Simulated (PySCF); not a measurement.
Gas-phase reaction: 5 AlH2Cl + 2 C3H7 (n-propyl) + C4H6 (cyclic) ⇌ 5 Al(CH3)2Cl

Computed with PySCF and rigid-rotor harmonic-oscillator thermochemistry at 1 bar. † marks an energy on the PBE0/def2-TZVP geometry and frequencies; other levels use their own. MP2 freezes the core. 6-31G* has spherical d functions here. Open shells (unrestricted): C3H7 (n-propyl) (multiplicity 2); the rest are closed-shell singlets. B3LYP is the form with VWN-RPA correlation. No R ln 2 is added for the mirror-image form of C3H7 (n-propyl). Methyl groups turn as free rotors in Al(CH3)2Cl. AlH2Cl, Al(CH3)2Cl: computed as isolated molecules; such fragments, hydroxides, amides, oligomers or adducts are transient or little studied in the gas. MP2 isn't extrapolated to the basis-set limit; its ΔH°(298 K) is -969.3 kJ in def2-SVP and -1068.7 kJ in def2-TZVPP. The harmonic model lacks anharmonicity and excited electronic states, which grow with temperature; levels with a mode under 35 cm⁻¹ are left out. Internal rotation in C3H7 (n-propyl) is treated as a harmonic vibration of one conformer, which makes the entropy rough.

```tsv
level	ΔE electronic, kJ	ΔH°(298 K), kJ	ΔS°(298 K), J/K	ΔG°(1400 K), kJ
B3LYP/6-31G*	-1017	-945	-378	-413
BLYP/def2-TZVP†	-1025	-959	-377	-433
M06-2X/def2-TZVP†	-1163	-1097	-377	-572
MP2/def2-SVP†	-1036	-969	-377	-444
MP2/def2-TZVPP†	-1135	-1069	-377	-544
PBE/def2-SVP	-1053	-987	-372	-469
PBE/def2-TZVP†	-1088	-1022	-377	-496
ωB97M-V/def2-TZVP†	-1112	-1046	-377	-521
ωB97X-V/def2-TZVP†	-1084	-1017	-377	-492
```
ΔH° is lowest at M06-2X/def2-TZVP† and highest at B3LYP/6-31G*. No reference value is set beside these.
